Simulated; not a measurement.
Input (B3LYP-D3(BJ)/def2-TZVP) for C2H+ as a restricted closed-shell singlet; the cation's ground state is a triplet, which this run does not try:

Input:
```yaml
crystal:
  periodic: [false, false, false]
  atoms:
    - {symbol: C, position_ang: [1.13394184, 0.09998689, 0.02293251]}
    - {symbol: C, position_ang: [-0.03408912, -0.00832123, -0.01068550]}
    - {symbol: H, position_ang: [-1.14559795, -0.11018617, -0.04129720]}
basis:
  gaussian:
    orbitals: def2-TZVP
hamiltonian:
  xc: b3lyp
  dispersion: d3bj
total_charge: 1
relax: {f_tol: 0.002, max_steps: 150}
```

End of the output:

```
integrals: 0.01 GiB planned
404 factors; their error is unknown
mean field: 0.11 GiB planned
mean field -2072.42729067 eV, -76.1602981906 hartree, gradient 1.1e-5 eV, S^2 0.000000; 0 other end points of the search recorded, 0 dependent functions left out
the calculation of the forces begins
reference -2072.42746396 eV, -76.1603045588 hartree; 6, 6 occupied and 62, 62 virtual orbitals, 404 factors
relax step   5: F+E_penalty+E_count = -2072.47557160 eV  Δ(F+E_penalty+E_count) = -1.750e-2 eV  max|allowed force component| = 3.910e-1 eV/Å  Δτ_max = 0.0432 Å  (46 SCF iters, accepted)
these checks for a lower state are left out or cut short: starts, cluster_reference, orbital_swaps, neighbouring_geometries, increment
integrals: 0.01 GiB planned
404 factors; their error is unknown
mean field: 0.11 GiB planned
mean field evaluation 128: about -2072.4296 eV, gradient 1.4e-4 eV
mean field -2072.42959453 eV, -76.1603828558 hartree, gradient 3.3e-6 eV, S^2 0.000000; 0 other end points of the search recorded, 0 dependent functions left out
the calculation of the forces begins
reference -2072.42976813 eV, -76.1603892353 hartree; 6, 6 occupied and 62, 62 virtual orbitals, 404 factors
relax step   6: F+E_penalty+E_count = -2072.47790301 eV  Δ(F+E_penalty+E_count) = -2.331e-3 eV  max|allowed force component| = 2.444e-2 eV/Å  Δτ_max = 0.0126 Å  (50 SCF iters, accepted)
these checks for a lower state are left out or cut short: starts, cluster_reference, orbital_swaps, neighbouring_geometries, increment
integrals: 0.01 GiB planned
404 factors; their error is unknown
mean field: 0.11 GiB planned
mean field -2072.42966162 eV, -76.1603853214 hartree, gradient 1.0e-5 eV, S^2 0.000000; 0 other end points of the search recorded, 0 dependent functions left out
the calculation of the forces begins
reference -2072.42983538 eV, -76.1603917070 hartree; 6, 6 occupied and 62, 62 virtual orbitals, 404 factors
relax step   7: F+E_penalty+E_count = -2072.47798321 eV  Δ(F+E_penalty+E_count) = -8.020e-5 eV  max|allowed force component| = 1.552e-2 eV/Å  Δτ_max = 0.0060 Å  (48 SCF iters, accepted)
these checks for a lower state are left out or cut short: starts, cluster_reference, orbital_swaps, neighbouring_geometries, increment
integrals: 0.01 GiB planned
404 factors; their error is unknown
mean field: 0.11 GiB planned
mean field evaluation 160: about -2072.4297 eV, gradient 2.2e-5 eV
mean field -2072.42968381 eV, -76.1603861366 hartree, gradient 8.6e-6 eV, S^2 0.000000; 0 other end points of the search recorded, 0 dependent functions left out
the calculation of the forces begins
reference -2072.42985751 eV, -76.1603925202 hartree; 6, 6 occupied and 62, 62 virtual orbitals, 404 factors
relax step   8: F+E_penalty+E_count = -2072.47800328 eV  Δ(F+E_penalty+E_count) = -2.007e-5 eV  max|allowed force component| = 1.421e-3 eV/Å  Δτ_max = 0.0017 Å  (50 SCF iters, accepted)
integrals: 0.01 GiB planned
404 factors; their error is unknown
mean field: 0.11 GiB planned
mean field evaluation 192: about -2072.4297 eV, gradient 4.1e-3 eV
mean field -2072.42968381 eV, -76.1603861366 hartree, gradient 8.9e-6 eV, S^2 0.000000; 2 other end points of the search recorded, 0 dependent functions left out
the calculation of the forces begins
reference -2072.42985751 eV, -76.1603925202 hartree; 6, 6 occupied and 62, 62 virtual orbitals, 404 factors
Total energy: -2072.47817698 eV, -76.1621682280 hartree
Atom 0 at     1.181918     0.169515     0.099001 Å, force     0.001051     0.000256     0.000212 eV/Å
Atom 1 at    -0.080922    -0.152022    -0.171964 Å, force     0.000370    -0.000398    -0.000485 eV/Å
Atom 2 at    -1.146741    -0.036014     0.043913 Å, force    -0.001421     0.000141     0.000273 eV/Å
Dipole moment:    -0.335624    -0.152672    -0.149154 e Å
```
